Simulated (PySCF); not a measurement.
Species: C₃H₄F₂S.
Geometry (PBE0-D3(BJ)/def2-SVP, Å), atoms numbered from 1 in this order:
```
atom  x, y, z in Å
F1    -1.899    0.314   -1.169
C2    -1.158    0.249   -0.033
C3     0.317    0.586   -0.236
C4     0.888   -0.696    0.363
F5     1.728   -1.365   -0.468
S6    -0.773   -1.445    0.545
H7    -1.679    0.835    0.740
H8     0.663    1.527    0.217
H9     0.534    0.601   -1.313
H10    1.395   -0.585    1.334
```

Computed with core-valence-separated Tamm–Dancoff BHandHLYP/aug-pcX-1 (pcseg-1 on H, def2-SVPD on S) in PySCF, non-relativistic, gas phase, PBE0-D3(BJ)/def2-SVP geometry. BHandHLYP without relativity tends to put these K edges a few eV too low, so spacings mean more than positions.

The lowest roots of each edge with f over 0.003 (five at most, numbered afresh; weaker and dark ones are left out), with transition dipoles (au) in the frame of the coordinates:

```csv
root,edge,E (eV),μx,μy,μz
1,C,285.66,0.0388,-0.0179,0.0076
2,C,286.10,0.0176,0.0453,0.0169
3,C,286.67,0.0129,0.0049,-0.0543
4,C,286.74,-0.0534,0.0412,-0.0189
5,C,286.75,0.0569,0.0791,-0.0433
6,F,685.83,-0.0276,0.0181,0.0299
7,F,685.85,0.0201,-0.0039,0.0397
8,F,687.45,-0.0013,-0.0221,-0.0025
9,F,687.45,0.0147,0.0151,0.0051
```

Question: What are the oscillator strengths?

Answer: f = (2/3) ΔE |μ|², with ΔE in hartree (27.2114 eV):

```tsv
root	ΔE (Eh)	|μ|² (au)	f	core hole on
1	10.4978	0.001883	0.013	C3
2	10.5140	0.002645	0.019	C3
3	10.5349	0.003142	0.022	C3
4	10.5375	0.004911	0.034	C2/C4
5	10.5378	0.011375	0.080	C2/C4
6	25.2038	0.001985	0.033	F1/F5
7	25.2044	0.001993	0.033	F1/F5
8	25.2632	0.000498	0.008	F1/F5
9	25.2633	0.000471	0.008	F1/F5
```

Question: Molecules are fixed in this frame and the field points along (0, 1, 1)/√2. What effective strengths 3 f cos²θ do the roots have (θ between field and μ)?

Answer: root 1 (C3): 0.001, root 2 (C3): 0.041, root 3 (C3): 0.026, root 4 (C2/C4): 0.005, root 5 (C2/C4): 0.013, root 6 (F1/F5): 0.058, root 7 (F1/F5): 0.032, root 8 (F1/F5): 0.015, root 9 (F1/F5): 0.010. Root 6 is the strongest. Averaged over all orientations cos²θ is 1/3, which gives f back. For degenerate partners only the sum has meaning, as the program may mix them freely.

Cost: the PySCF run behind this (10 atoms in its input) took 27 s of wall time on one thread of AMD EPYC, with a peak memory of 0.85 GiB. The host was shared, so the time is rough.
